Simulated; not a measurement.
Consider the substitution at a C–C bond: `C#CCC(C)=O` + HCl → `C#CCCl` + `CC=O`.

Computed with an electronic-structure code on PBE0-D4/def2-TZVP structures; ΔE is electronic, products minus reactants. CCSD(T)/CBS is the MP2 limit (def2-TZVPP, def2-QZVPP) plus CCSD(T) − MP2 in def2-TZVPP, frozen cores. This one scheme is used for every species. DFT in def2-TZVPP. B3LYP here is the variant with VWN-RPA as its local correlation; programs differ in this. One conformer a species, not always the lowest.

```json
{"level": "PBE-D4", "ΔE (kJ/mol)": "56.0", "difference from CCSD(T)/CBS": "-4.4"}
{"level": "r2SCAN-D4", "ΔE (kJ/mol)": "61.3", "difference from CCSD(T)/CBS": "0.9"}
{"level": "B97M-V", "ΔE (kJ/mol)": "61.4", "difference from CCSD(T)/CBS": "1.0"}
{"level": "r2SCAN0-D4", "ΔE (kJ/mol)": "63.3", "difference from CCSD(T)/CBS": "2.9"}
{"level": "BHLYP-D4", "ΔE (kJ/mol)": "58.3", "difference from CCSD(T)/CBS": "-2.1"}
{"level": "PBE-QIDH", "ΔE (kJ/mol)": "61.9", "difference from CCSD(T)/CBS": "1.5"}
{"level": "revPBE", "ΔE (kJ/mol)": "46.0", "difference from CCSD(T)/CBS": "-14.4"}
{"level": "B3LYP", "ΔE (kJ/mol)": "49.0", "difference from CCSD(T)/CBS": "-11.4"}
{"level": "r2SCANh", "ΔE (kJ/mol)": "60.6", "difference from CCSD(T)/CBS": "0.2"}
{"level": "r2SCAN0", "ΔE (kJ/mol)": "61.7", "difference from CCSD(T)/CBS": "1.3"}
{"level": "CCSD(T)/def2-SVP", "ΔE (kJ/mol)": "67.8", "difference from CCSD(T)/CBS": "7.4"}
{"level": "HF/def2-TZVPP", "ΔE (kJ/mol)": "52.3", "difference from CCSD(T)/CBS": "-8.1"}
{"level": "CCSD/def2-TZVPP", "ΔE (kJ/mol)": "60.9", "difference from CCSD(T)/CBS": "0.5"}
{"level": "HF/def2-QZVPP", "ΔE (kJ/mol)": "52.2", "difference from CCSD(T)/CBS": "-8.2"}
{"level": "MP2/CBS(def2)", "ΔE (kJ/mol)": "61.8", "difference from CCSD(T)/CBS": "1.4"}
{"level": "CCSD/CBS(def2)", "ΔE (kJ/mol)": "59.9", "difference from CCSD(T)/CBS": "-0.5"}
{"level": "CCSD(T)/CBS", "ΔE (kJ/mol)": "60.4", "difference from CCSD(T)/CBS": "0"}
```

Largest T1 diagnostic among the species: 0.014.

The D4 term adds +6.0 kJ/mol with B3LYP and +3.6 kJ/mol with PBE0; it sums over pairs of atoms, weighted by their polarisabilities, and B3LYP, whose exchange is more repulsive, gets the larger term. In def2-TZVPP, CCSD(T) changes the Hartree–Fock value by +9.1 kJ/mol (the triples alone add +0.4 kJ/mol) and MP2 changes it by +10.5 kJ/mol. At CCSD(T), def2-SVP lies +7.4 kJ/mol from the extrapolated value and def2-TZVPP +1.0 kJ/mol.

CCSD(T)/CBS has its own doubt, a few kJ/mol and more with outer-core shells, so smaller differences from it don't rank the levels.

Wall-clock times of runs on species here (2 to 12 atoms): CCSD(T)/def2-SVP single point (4 runs), 0.1 to 2.8 s each; PBE-D4/def2-TZVPP single point (4 runs), 0.25 to 1.4 s each; PBE0-D4/def2-TZVPP single point (4 runs), 0.2 to 1.6 s each; B97M-V/def2-TZVPP single point (4 runs), 0.7 to 3.8 s each; MP2/def2-QZVPP single point (2 runs), 8.5 to 16 s each; PBE0-D4/def2-TZVP vibrational analysis (4 runs), 1.5 to 97 s each. They ran on 2 to 4 threads of various Arm Neoverse and Intel Xeon processors (where recorded). Some hosts were shared with other jobs. The program was a development build.
